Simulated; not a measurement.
Relaxed structures of C$_{2}$H$_{3}$OS (charge +1), singlet (PBE0-D4/def2-TZVP; forces vanish, vibrations not checked; lower isomers may exist, and structures with a doubtful reference or unclear bonds are left out; Å). Computed with an electronic-structure code (basis: def2-TZVPP); correlated methods freeze the cores.

Problem. Rank them by CCSD(T) energy, lowest first, and give each one's height above the lowest. Links in brackets join atoms within 1.22 times the sum of their covalent radii (1.1 for two metals). (To be estimated.)
A.
C₂H₃OS ([CH][C][O][SH2]), total charge +1
```
7
angstrom
C -0.5448 0.7579 1.1947
C -0.2494 0.2946 0.1363
O 0.1053 -0.1741 -1.0513
S -0.0231 -1.7928 -1.2073
H -0.8143 1.1896 2.1336
H 0.1612 -1.8123 -2.5529
H 1.2633 -2.1639 -0.9433
```
B.
C₂H₃OS ([CH][C][OH][SH]), total charge +1
```
7
angstrom
C -0.5256 1.3666 0.2971
C 0.1315 0.3783 0.2168
O 0.8745 -0.7253 0.0805
S 0.3821 -2.0376 -1.0489
H 1.2514 -1.0643 0.9183
H -1.1047 2.2611 0.3867
H 1.3779 -1.7067 -1.8985
```
C.
C₂H₃OS ([CH2][C][O][SH]), total charge +1
```
7
angstrom
C -0.7026 1.1566 0.7902
C 0.0444 0.2732 0.2483
O 0.8037 -0.5333 -0.2237
S 0.3125 -1.7501 -1.4154
H -1.2207 0.9327 1.7218
H -0.8151 2.1339 0.3229
H 1.5777 -2.2130 -1.4441
```

Solution. The calculation gives: C (0.00 kcal/mol), A (30.09 kcal/mol), B (40.45 kcal/mol). Heights count from the lowest.

The T1 diagnostic stays at or below 0.020.

For scale, one of the runs: CCSD(T)/def2-TZVPP, 177 basis functions, launched by `dft run in.yaml --threads 2 --pin off --events-out ev --progress --plain --max-ram 4352MiB`. The run took 35 s on 2 CPU threads of a Oxide Virtual Turin-like (shared host), with 1.6 GiB of host memory at its peak.
